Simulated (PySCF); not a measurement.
Isomers of C3H4F2S, one GFN2-xTB conformer each. Single-point energies are computed at PBE0/pcSseg-1 (PySCF, gas phase, no added dispersion term), electronic only.

| SMILES | GFN2-xTB relative energy (kcal/mol) |
| --- | --- |
| CC(=S)C(F)F | 0.0 |
| CS/C(F)=C/F | 12.5 |
| FC[C@@H]1S[C@H]1F | 0.0 |

Conformers: `[CH3:1][C:2](=[S:3])[CH:4]([F:5])[F:6]` with C1–C2–C4–F5 -58°; `[CH3:1][S:2]/[C:3]([F:4])=[CH:5]/[F:6]` with C1–S2–C3–F4 5°; `[F:1][CH2:2][C@@H:3]1[S:4][C@H:5]1[F:6]` with F1–C2–C3–S4 158°.

What does PBE0/pcSseg-1 give for the same structures?

| SMILES | PBE0/pcSseg-1 E (Eh) | PBE0/pcSseg-1 (kcal/mol) | GFN2-xTB (kcal/mol) | point group |
| --- | --- | --- | --- | --- |
| CC(=S)C(F)F | -714.06806 | 0.0 | 0.0 | Cs |
| FC[C@@H]1S[C@H]1F | -714.05480 | 8.3 | 0.0 | C1 |
| CS/C(F)=C/F | -714.03419 | 21.3 | 12.5 | near Cs |

GFN2-xTB puts FC[C@@H]1S[C@H]1F lowest instead; measured from each level's own lowest isomer, the values differ by up to 8.8 kcal/mol (CS/C(F)=C/F: 12.5 against 21.3). As drawn, the lowest has two fluorines on one carbon and a C=S bond, which the highest lacks; the highest has a C=C bond outside aromatic rings, which the lowest lacks.

Which frontier levels, dipoles and rotational constants go with these structures?

```tsv
SMILES	HOMO (eV, PBE0/pcSseg-1)	LUMO (eV)	dipole (D)	A, B, C (MHz)
CC(=S)C(F)F	-7.08	-2.79	0.90	4482, 1888, 1753
FC[C@@H]1S[C@H]1F	-7.40	-0.25	1.40	4457, 1983, 1460
CS/C(F)=C/F	-6.33	0.14	2.19	6903, 1664, 1353
```

Run times: 3 timed runs behind this (PBE0/pcSseg-1 NMR shielding; inputs of 10 atoms) took 8.5 to 18 s of wall time each, on one thread of Intel Xeon 6975P-C or Intel Xeon Platinum 8488C (where recorded). Some hosts were shared, so the times are rough.
